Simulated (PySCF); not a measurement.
# triplet SO2: levels of theory compared

Aim: a comparison of 6 runs (UM06-2X/STO-6G, UPBE0/STO-6G, UMP2/STO-6G, NEVPT2(4,4)/STO-6G, ROCCSD(T)/STO-6G, FCI/STO-6G) of triplet SO2. 

The calculation is run with PySCF 2.14.0.

20 further runs of the same task are left out: 9 that didn't finish, 11 set aside as unsound or not needed.

**1. The molecule**

SO2: 3 atoms, total charge 0, spin state triplet. As SMILES of the parent species, `O=S=O`. Geometry: relaxed at GFN2-xTB. That shape belongs to the parent species and isn't relaxed for this state.

Bond lengths: O1–S2 1.434 Å, S2–O3 1.434 Å. Angles: O1–S2–O3 116.4°.

**2. The energy at UM06-2X/STO-6G (run 1)**

Contents of job.py:

```python
from pyscf import gto, dft

mol = gto.Mole()
mol.atom = '''
O     -1.833507     1.189866    -0.867479
S      0.529180     0.701863     0.366777
O      1.304327    -1.891729     0.500702
'''
mol.spin = 2
mol.max_memory = 1860
mol.unit = 'bohr'
mol.verbose = 4
mol.charge = 0
mol.basis = 'sto-6g'
mol.build()

ks = dft.UKS(mol, xc='m06-2x')
ks.grids.level = 5
ks.conv_tol = 1e-10
ks.kernel()
if not ks.converged:
    ks = ks.newton().run(ks.mo_coeff, ks.mo_occ)

e_tot = ks.e_tot
print(f'total energy: {e_tot:.8f} hartree')
```

Run with:

```sh
$ OMP_NUM_THREADS=1 python job.py
```

The program printed:

```text
PySCF version 2.14.0

[INPUT] num. atoms = 3
[INPUT] num. electrons = 32
[INPUT] charge = 0
[INPUT] spin (= nelec alpha-beta = 2S) = 2
[INPUT] symmetry False subgroup None
[INPUT] Mole.unit = bohr
[INPUT] Symbol           X                Y                Z      unit          X                Y                Z       unit  Magmom
[INPUT]  1 O     -0.970250120462   0.629649971249  -0.459050117752 AA   -1.833507000000   1.189866000000  -0.867479000000 Bohr   0.0
[INPUT]  2 S      0.280029996475   0.371409904788   0.194090029890 AA    0.529180000000   0.701863000000   0.366777000000 Bohr   0.0
[INPUT]  3 O      0.690220123988  -1.001059876036   0.264960087862 AA    1.304327000000  -1.891729000000   0.500702000000 Bohr   0.0

[... 42 lines left out ...]
WARN: HOMO -0.109870372881996 >= LUMO -0.30362266711333
[... 54 lines left out ...]
converged SCF energy = -546.224101281362  <S^2> = 2.012059  2S+1 = 3.0080286
total energy: -546.22410128 hartree
```

It took 7.8 s on 1 thread of Arm Neoverse V1, shared host; peak memory 0.21 GiB.

**3. The energy at UPBE0/STO-6G (run 2)**

Contents of input.py:

```python
from pyscf import gto, dft

mol = gto.Mole()
mol.atom = [
    ('O', (-0.970250, 0.629650, -0.459050)),
    ('S', (0.280030, 0.371410, 0.194090)),
    ('O', (0.690220, -1.001060, 0.264960)),
]
mol.charge = 0
mol.verbose = 3
mol.max_memory = 1860
mol.basis = 'sto-6g'
mol.spin = 2
mol.build()

mf = dft.UKS(mol)
mf.xc = 'pbe0'
mf.grids.level = 5
mf.conv_tol = 1e-10
mf.kernel()
if not mf.converged:
    mf = mf.newton().run(mf.mo_coeff, mf.mo_occ)

e_final = mf.e_tot
print('E(%s) = %.9f' % ('PBE0', e_final))
```

Run with:

```sh
$ OMP_NUM_THREADS=1 python input.py
```

The program printed:

```text
WARN: HOMO -0.120004883865213 >= LUMO -0.301186721073176

converged SCF energy = -546.051829589692  <S^2> = 2.0097613  2S+1 = 3.0065005
E(PBE0) = -546.051829590
```

It took 5.1 s on 1 thread of Arm Neoverse V1, shared host; peak memory 0.2 GiB.

**4. A single-point energy at UMP2/STO-6G (run 3)**

Contents of input.xyz:

```xyz
3

O     -0.970250     0.629650    -0.459050
S      0.280030     0.371410     0.194090
O      0.690220    -1.001060     0.264960
```

Contents of input.py:

```python
from pyscf import gto, scf, mp

mol = gto.M(
    atom='input.xyz',
    charge=0,
    max_memory=1860,
    spin=2,
    basis='sto-6g',
    verbose=3,
)

myscf = scf.UHF(mol)
myscf.conv_tol = 1e-10
myscf.kernel()
if not myscf.converged:
    myscf = myscf.newton().run(myscf.mo_coeff, myscf.mo_occ)

pt = mp.MP2(myscf, frozen=7).run()
etot = pt.e_tot
print(f'total energy: {etot:.8f} hartree')
```

Run with:

```sh
$ OMP_NUM_THREADS=1 python input.py
```

The program printed:

```text
WARN: HOMO -0.0641321714398265 >= LUMO -0.293668971194538

converged SCF energy = -544.999567795264  <S^2> = 2.0525766  2S+1 = 3.0348487
E(UMP2) = -545.123252482921  E_corr = -0.123684687657337
E(SCS-UMP2) = -545.10356034571  E_corr = -0.103992550446567
total energy: -545.12325248 hartree
```

Run time: 0.99 s. Hardware: 1 thread of Arm Neoverse V1, shared host; peak memory 0.12 GiB.

Runs 4 to 5 aren't shown in full; the table further down has their settings and results.

**5. The energy at FCI/STO-6G (run 6)**

Contents of geometry.xyz:

```xyz
3

O     -0.970250     0.629650    -0.459050
S      0.280030     0.371410     0.194090
O      0.690220    -1.001060     0.264960
```

Contents of calc.py:

```python
from pyscf import gto, mcscf

mol = gto.M(
    atom='geometry.xyz',
    max_memory=1860,
    verbose=4,
    spin=2,
    basis='sto-6g',
)

myscf = mol.ROHF()
myscf.conv_tol = 1e-10
myscf.kernel()
if not myscf.converged:
    myscf = myscf.newton().run(myscf.mo_coeff, myscf.mo_occ)

cas = mcscf.CASCI(myscf, myscf.mo_coeff.shape[-1] - 7, (mol.nelec[0] - 7, mol.nelec[1] - 7))  # full CI above the frozen core
cas.fix_spin_(ss=2.0)
cas.kernel()
e_tot = cas.e_tot
print(f'total energy: {e_tot:.8f} hartree')
```

Run with:

```sh
$ OMP_NUM_THREADS=1 python calc.py
```

The program printed:

```text
PySCF version 2.14.0

[INPUT] num. atoms = 3
[INPUT] num. electrons = 32
[INPUT] charge = 0
[INPUT] spin (= nelec alpha-beta = 2S) = 2
[INPUT] symmetry False subgroup None
[INPUT] Mole.unit = angstrom
[INPUT] Symbol           X                Y                Z      unit          X                Y                Z       unit  Magmom
[INPUT]  1 O     -0.970250000000   0.629650000000  -0.459050000000 AA   -1.833506772359   1.189866054332  -0.867478777482 Bohr   0.0
[INPUT]  2 S      0.280030000000   0.371410000000   0.194090000000 AA    0.529180006662   0.701863179925   0.366776943517 Bohr   0.0
[INPUT]  3 O      0.690220000000  -1.001060000000   0.264960000000 AA    1.304326765697  -1.891729234257   0.500701833965 Bohr   0.0

[... 50 lines left out ...]
converged SCF energy = -544.985272501156
[... 1 line left out ...]
******** <class 'pyscf.mcscf.casci.CASCI'> ********
CAS (10e+8e, 12o), ncore = 7, nvir = 0
natorb = False
canonicalization = True
sorting_mo_energy = False
******** <class 'pyscf.fci.addons.SpinPenaltyFCISolver'> ********
max. cycles = 200
conv_tol = 1e-08
davidson only = True
linear dependence = 1e-12
level shift = 0.001
max iter space = 12
nroots = 1
pspace_size = 400
spin = None
Density matrix diagonal elements [1.9959613  1.99313859 1.99581287 1.9271697  1.98841652 1.97277525
 1.01835776 1.98124616 1.97092169 1.05339221 0.05316939 0.04963855]
CASCI converged
CASCI E = -545.157270295734  E(CI) = -74.9931091806006  S^2 = 2.0000000
total energy: -545.15727030 hartree
```

It took 1.9 s on 1 thread of Arm Neoverse V1, shared host; peak memory 0.12 GiB.

**6. The series**

```
run               level  integration grid  frozen core orbitals  energy (Eh)  dipole moment (D) of the reference   ⟨S²⟩  wall time
  1      UM06-2X/STO-6G                 5                     –  -546.224101                                1.24  2.012      7.8 s
  2        UPBE0/STO-6G                 5                     –  -546.051830                                1.17  2.010      5.1 s
  3         UMP2/STO-6G                 –                     7  -545.123252                                1.42  2.053     0.99 s
  4  NEVPT2(4,4)/STO-6G                 –                     –  -545.138155                                1.53      –      1.9 s
  5    ROCCSD(T)/STO-6G                 –                     7  -545.153849                                1.53  2.000      1.2 s
  6          FCI/STO-6G                 –                     7  -545.157270                                1.53      –      1.9 s
```

**7. Summary of results**

```
                                          quantity          value
                               run 6: total energy  -545.15727 Eh
       run 6: dipole moment (Hartree–Fock density)         1.53 D
run 6: correlation energy (7 core orbitals frozen)     -172.0 mEh
```

What this shows: Against full CI in this basis: UMP2 +34.0 mEh; ROCCSD(T) +3.4 mEh. Totals of different functionals can't be ranked against each other. In runs 1, 2, 3, 4, 5, 6 the basis is minimal, so the values are rough. All runs together took 19 s, the longest 7.8 s.
